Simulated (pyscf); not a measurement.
H₂N–SiH(NH₂)–NH₂ → NH₃ + H₂N–Si:–NH₂ [singlet], a 1,1-elimination (singlet surface; N–Si, H–Si broken, H–N formed). Optimised with ωB97X-D3(BJ)/def2-SVP in PySCF. MP2 and CC: frozen core, UHF for open shells. ΔMP2 is the change of the MP2 total energy from the triple- to the quadruple-zeta basis. Energies in eV from the reactant's lowest minimum found.

AM1 to PM7: differences of heats of formation from MOPAC, which are fitted to 298 K values and so differ in kind from electronic energies by zero-point and thermal terms. 

Question: Quick PM6 single points give ΔE‡ = 3.09 eV and ΔE = +2.93 eV. What does CCSD(T)/def2-TZVPP + ΔMP2(QZVPP) give, and how far is the quick result from it?

Answer: CCSD(T)/def2-TZVPP + ΔMP2(QZVPP) gives ΔE‡ = 3.48 eV and ΔE = +1.94 eV. PM6 lies 0.39 eV under it in the barrier and 0.99 eV over it in the reaction energy, so on this step it does not hold to within 0.13 eV. CCSD(T)/def2-TZVPP + ΔMP2(QZVPP) has limits of its own. On the product side the descent ends in an adduct with a N–Si contact, 0.23 eV under the separated species and 1.71 eV under the saddle at ωB97X-D3(BJ)/def2-TZVP. What is counted as broken (N–Si) persists as a longer contact in the product adduct; parting that adduct is a step of its own. The same reactants have a lower exit, to HN=SiH–NH₂ + NH₃ (highest point, the separated products, at +2.79 eV at ωB97M-D3(BJ)/def2-TZVP, against +3.45 eV here). This is the saddle that the search found; another between the same sides may lie lower. For the reactant and the separated products, the CCSD(T) − MP2 part came from the unnamed code, without density fitting; for the saddle, CCSD(T) was run in PySCF with density fitting.
